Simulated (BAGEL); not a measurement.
# C2H2ClN (SMILES ClC1=CN1): HF/aug-cc-pVDZ (density fitting with qzvpp-jkfit)

Aim: the vertical electron affinity of C2H2ClN at HF/aug-cc-pVDZ (density fitting with qzvpp-jkfit), from 2 runs. 

Program for the calculation: BAGEL 1.2.2.

1 further run of the same task is left out (set aside as unsound or not needed).

### 1 The system as given

C2H2ClN has 6 atoms, charge 0, and is taken as a singlet. SMILES: `ClC1=CN1`. The shape is that of a PBE0-D4/def2-TZVP optimisation.

Bond lengths: Cl1–C2 1.663 Å, C2–C3 1.270 Å, C2–N4 1.461 Å, C3–N4 1.544 Å, C3–H5 1.072 Å, N4–H6 1.025 Å. Angles: Cl1–C2–C3 154.1°, Cl1–C2–N4 137.1°, C3–C2–N4 68.4°, C2–C3–N4 61.7°, C2–N4–C3 49.9°, C2–C3–H5 158.9°, N4–C3–H5 137.7°, C2–N4–H6 107.8°, C3–N4–H6 107.7°.

### 2 A single-point energy at HF/aug-cc-pVDZ (density fitting with qzvpp-jkfit)

Contents of hf.json:

```json
{ "bagel" : [

{
  "title" : "molecule",
  "basis" : "aug-cc-pvdz.json",
  "df_basis" : "qzvpp-jkfit",
  "angstrom" : true,
  "geometry" : [
    { "atom" : "Cl", "xyz" : [    0.076100,    2.193100,    0.577300 ] },
    { "atom" : "C", "xyz" : [    0.049200,    0.568500,    0.225000 ] },
    { "atom" : "C", "xyz" : [    0.497800,   -0.618700,    0.274500 ] },
    { "atom" : "N", "xyz" : [   -0.896100,   -0.388000,   -0.347100 ] },
    { "atom" : "H", "xyz" : [    1.098300,   -1.449000,    0.589600 ] },
    { "atom" : "H", "xyz" : [   -0.783100,   -0.370000,   -1.365500 ] }
  ]
},
{
  "title" : "hf"
},
{
  "title" : "print",
  "file" : "orbitals.molden",
  "orbitals" : true
}

]}
```

The basis set aug-cc-pVDZ is read from a file made from the Basis Set Exchange's data (not shown).

Run with:

```
$ BAGEL_NUM_THREADS=1 BAGEL hf.json > hf.out
```

The log of the run:

```text
* using 1 threads per process

  ===============================================================
  ===============================================================

  *** Geometry ***

  { "atom" : "Cl", "xyz" : [      0.143808,      4.144358,      1.090939 ] },
  { "atom" : "C", "xyz" : [      0.092975,      1.074309,      0.425188 ] },
  { "atom" : "C", "xyz" : [      0.940706,     -1.169174,      0.518730 ] },
  { "atom" : "N", "xyz" : [     -1.693384,     -0.733214,     -0.655924 ] },
  { "atom" : "H", "xyz" : [      2.075486,     -2.738213,      1.114183 ] },
  { "atom" : "H", "xyz" : [     -1.479845,     -0.699199,     -2.580421 ] },

  Number of auxiliary basis functions:      391

  Since a DF basis is specified, we compute 2- and 3-index integrals:
    o Being stored without compression. Storage requirement is 0.041 GB

  Number of basis functions:      114
  Number of electrons      :       38

    * METHOD: MOLECULE                             0.16

  *** RHF ***

  === Nuclear Repulsion ===
   135.4102383347

      * DIIS with orbital gradients will be used.

  === RHF iteration (aug-cc-pvdz.json) ===
      0       -590.42911559          0.01933722           0.05
      1       -590.60317778          0.01573524           0.05
      2       -590.71294022          0.00196891           0.05
      3       -590.71575339          0.00048258           0.05
      4       -590.71592459          0.00016446           0.05
      5       -590.71595294          0.00006061           0.05
      6       -590.71595905          0.00003509           0.05
      7       -590.71596072          0.00001557           0.05
      8       -590.71596117          0.00000728           0.05
      9       -590.71596128          0.00000258           0.05
     10       -590.71596130          0.00000114           0.05
     11       -590.71596130          0.00000049           0.05
     12       -590.71596130          0.00000023           0.05
     13       -590.71596130          0.00000011           0.05
     14       -590.71596130          0.00000004           0.05
     15       -590.71596130          0.00000001           0.05
     16       -590.71596130          0.00000001           0.05
    * SCF iteration converged.

    * Permanent dipole moment:
           (   -0.722495,     0.131624,     0.192337) a.u.

    * METHOD: HF                                   0.98

    * METHOD: PRINT                                0.02

  ===============================================================
```

Wall time 1.3 s (1 thread of Arm Neoverse V2, shared host); peak memory 0.12 GiB.

### 3 The doublet anion at the same level

Contents of input.json:

```json
{ "bagel": [

{
  "title": "molecule",
  "basis": "aug-cc-pvdz.json",
  "df_basis": "qzvpp-jkfit",
  "angstrom": true,
  "geometry": [
    { "atom": "Cl", "xyz": [    0.076100,    2.193100,    0.577300 ] },
    { "atom": "C", "xyz": [    0.049200,    0.568500,    0.225000 ] },
    { "atom": "C", "xyz": [    0.497800,   -0.618700,    0.274500 ] },
    { "atom": "N", "xyz": [   -0.896100,   -0.388000,   -0.347100 ] },
    { "atom": "H", "xyz": [    1.098300,   -1.449000,    0.589600 ] },
    { "atom": "H", "xyz": [   -0.783100,   -0.370000,   -1.365500 ] }
  ]
},
{
  "title": "uhf",
  "charge": -1,
  "nopen": 1
},
{
  "title": "print",
  "file": "orbitals.molden",
  "orbitals": true
}

]}
```

The basis set aug-cc-pVDZ is read from a file made from the Basis Set Exchange's data (not shown).

Run with:

```
$ BAGEL_NUM_THREADS=1 BAGEL input.json > input.out
```

The log of the run:

```text
* using 1 threads per process

  ===============================================================
  ===============================================================

  *** Geometry ***

  { "atom" : "Cl", "xyz" : [      0.143808,      4.144358,      1.090939 ] },
  { "atom" : "C", "xyz" : [      0.092975,      1.074309,      0.425188 ] },
  { "atom" : "C", "xyz" : [      0.940706,     -1.169174,      0.518730 ] },
  { "atom" : "N", "xyz" : [     -1.693384,     -0.733214,     -0.655924 ] },
  { "atom" : "H", "xyz" : [      2.075486,     -2.738213,      1.114183 ] },
  { "atom" : "H", "xyz" : [     -1.479845,     -0.699199,     -2.580421 ] },

  Number of auxiliary basis functions:      391

  Since a DF basis is specified, we compute 2- and 3-index integrals:
    o Being stored without compression. Storage requirement is 0.041 GB

  Number of basis functions:      114
  Number of electrons      :       38

    * METHOD: MOLECULE                             0.16

  *** Open-shell HF ***

  === Nuclear Repulsion ===
   135.4102383347

      * DIIS with orbital gradients will be used.

  === UHF iteration (aug-cc-pvdz.json) ===
      0       -590.16776822          0.04730400           0.10
      1       -590.28124156          0.06039833           0.10
      2       -590.43541225          0.03890508           0.10
      3       -590.66819631          0.00630450           0.10
      4       -590.67833381          0.00228384           0.10
      5       -590.68100772          0.00073289           0.10
      6       -590.68240572          0.00036477           0.10
      7       -590.68272162          0.00023696           0.10
      8       -590.68296201          0.00015077           0.10
      9       -590.68306936          0.00008936           0.10
[... 34 lines of this table left out ...]
     44       -590.68314947          0.00000002           0.11
     45       -590.68314947          0.00000002           0.10
     46       -590.68314946          0.00000001           0.10
     47       -590.68314946          0.00000001           0.11
    * SCF iteration converged.

    * S^2 (UHF) is 0.7512

    * Permanent dipole moment:
           (    2.497514,    -4.781379,     0.688582) a.u.

    * METHOD: UHF                                  5.21

    * METHOD: PRINT                                0.02

  ===============================================================
```

It took 5.7 s on 1 thread of Arm Neoverse V2, shared host; peak memory 0.12 GiB.

### 4 Summary of results

Level: HF/aug-cc-pVDZ (density fitting with qzvpp-jkfit).

```
                                         quantity          value
                    singlet C2H2ClN: total energy  -590.71596 Eh
                   singlet C2H2ClN: dipole moment         1.93 D
                     singlet C2H2ClN: HOMO energy       -9.20 eV
                     singlet C2H2ClN: LUMO energy        0.94 eV
                   singlet C2H2ClN: HOMO–LUMO gap       10.15 eV
                      doublet anion: total energy  -590.68315 Eh
                              doublet anion: ⟨S²⟩          0.751
vertical electron affinity (to the doublet anion)      -0.893 eV
```

In words: The anion lies 0.89 eV (20.6 kcal/mol) above the neutral: the electron isn't bound at this level, and such a value depends on the basis. Hartree–Fock misses the correlation that binds many anions.
